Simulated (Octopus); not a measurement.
# OH− (SMILES [OH-]): an attempt with Octopus

Wanted: energy and gradient of OH−.

The calculation is run with Octopus 16.4.

## 1. The structure to begin with

OH−: 2 atoms, total charge -1, spin state singlet. As SMILES, `[OH-]`.

Bond lengths: O1–H2 0.250 Å.

## 2. The job

Run with:

```console
$ OMP_NUM_THREADS=1 octopus > gs.log
```

Log:

```text
Version                : 16.4
[... 105 lines left out ...]
** Warning:
[... 31 lines left out ...]
Converged eigenvectors: 0
#  State  Eigenvalue [eV]  Occupation    Error
[... 8 lines left out ...]
Converged eigenvectors: 0
#  State  Eigenvalue [eV]  Occupation    Error
[... 70 lines left out ...]
Converged eigenvectors: 0
#  State  Eigenvalue [eV]  Occupation    Error
[... 8 lines left out ...]
Converged eigenvectors: 0
#  State  Eigenvalue [eV]  Occupation    Error
[... 6 lines left out ...]
** Warning:
**   Some of the states are not fully converged!
** Warning:
**   SCF *not* converged after   80 iterations.
[... 1 line left out ...]
Octopus emitted 3 warnings.
```

Run time: 15 s. Hardware: 1 thread of Intel Xeon Platinum 8223CL at 3.00GHz (Skylake/Cascade Lake), shared host; peak memory 0.068 GiB.

## 3. Diagnosis

The run stopped without converging.

What is wrong: two atoms lie on top of or far too near each other.
